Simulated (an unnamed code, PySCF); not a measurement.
System: C6H13O, net charge 0, doublet state. It need not be the lowest isomer of its formula. 
Coordinates optimised at B3LYP-D3(BJ)/def2-TZVP (unnamed code):
```
C
H 1 1.0925
H 1 1.0956 2 106.89
C 1 1.5216 2 109.17 3 -118.06
H 4 1.0916 1 110.14 2 -62.24
H 4 1.0982 5 107.30 1 119.66
O 4 1.4238 5 105.40 6 118.04
H 7 0.9633 4 108.45 5 -179.33
C 1 1.5438 2 109.87 3 118.37
H 9 1.0935 1 108.59 2 63.28
H 9 1.0982 10 106.64 1 -116.07
C 9 1.4876 10 110.20 11 -118.99
H 12 1.0845 9 119.02 10 -23.64
C 12 1.4890 13 118.03 9 171.36
H 14 1.0945 12 109.69 13 178.17
H 14 1.0983 15 106.08 12 118.70
C 14 1.5386 15 109.35 16 116.15
H 17 1.0913 14 111.02 15 61.81
H 17 1.0918 18 107.65 14 -121.36
H 17 1.0923 18 108.29 19 -116.50
```
Charge 0, spin multiplicity 2.


Wanted: enthalpy of formation at 298 K (from the atomisation energy, B3LYP-D3(BJ)/def2-TZVP harmonic zero-point and thermal terms from PySCF, and the atoms' enthalpies of formation in the G2/97 table; no spin-orbit terms, and no core term in the frozen-core levels), in kcal/mol. Correlated levels leave the core frozen unless marked. UHF or UKS for open shells. No spin-orbit coupling. Non-relativistic. The coupled-cluster limit lacks core correlation, which all-electron functionals hold. Basis-set limits of correlation are two-point, X^-3; Hartree-Fock from the larger set. The bracket is a focal-point correction in the basis named.

```json
[
 {"level": "HF/cc-pVTZ", "program": "unnamed code", "enthalpy of formation at 298 K (kcal/mol)": "445.9", "minus last row": "472.7"},
 {"level": "SVWN5/def2-TZVPD", "program": "unnamed code", "enthalpy of formation at 298 K (kcal/mol)": "-289.7", "minus last row": "-262.9"},
 {"level": "BLYP-D3(BJ)/def2-TZVPD", "program": "unnamed code + dftd3", "enthalpy of formation at 298 K (kcal/mol)": "-18.4", "minus last row": "8.4"},
 {"level": "r2SCAN-D3(BJ)/def2-TZVPD", "program": "unnamed code + dftd3", "enthalpy of formation at 298 K (kcal/mol)": "-33.1", "minus last row": "-6.3"},
 {"level": "PBE0/def2-SVP", "program": "unnamed code", "enthalpy of formation at 298 K (kcal/mol)": "-50.8", "minus last row": "-24.0"},
 {"level": "PBE0-D4/def2-TZVP", "program": "unnamed code + dftd4", "enthalpy of formation at 298 K (kcal/mol)": "-39.4", "minus last row": "-12.6"},
 {"level": "PBE0-D4/def2-TZVPD", "program": "unnamed code + dftd4", "enthalpy of formation at 298 K (kcal/mol)": "-40.2", "minus last row": "-13.4"},
 {"level": "PBE0/def2-TZVP", "program": "unnamed code", "enthalpy of formation at 298 K (kcal/mol)": "-31.9", "minus last row": "-5.1"},
 {"level": "r2SCAN0-D4/def2-TZVPD", "program": "unnamed code + dftd4", "enthalpy of formation at 298 K (kcal/mol)": "-13.6", "minus last row": "13.2"},
 {"level": "CAM-B3LYP-D3(BJ)/def2-TZVPD", "program": "unnamed code + dftd3", "enthalpy of formation at 298 K (kcal/mol)": "-35.2", "minus last row": "-8.4"},
 {"level": "B2GP-PLYP-D3(BJ)/def2-TZVPD", "program": "unnamed code + dftd3", "enthalpy of formation at 298 K (kcal/mol)": "-3.5", "minus last row": "23.3"},
 {"level": "MP2/6-31G*", "program": "unnamed code", "enthalpy of formation at 298 K (kcal/mol)": "117.1", "minus last row": "143.9"},
 {"level": "CCSD/cc-pVTZ", "program": "unnamed code", "enthalpy of formation at 298 K (kcal/mol)": "38.8", "minus last row": "65.6"},
 {"level": "CCSD(T)/STO-3G", "program": "unnamed code", "enthalpy of formation at 298 K (kcal/mol)": "-69.2", "minus last row": "-42.4"},
 {"level": "RI-MP2/CBS(cc-pVTZ,cc-pVQZ)+[CCSD(T)-MP2]/cc-pVTZ", "program": "unnamed code", "enthalpy of formation at 298 K (kcal/mol)": "-26.8", "minus last row": "0.0"}
]
```
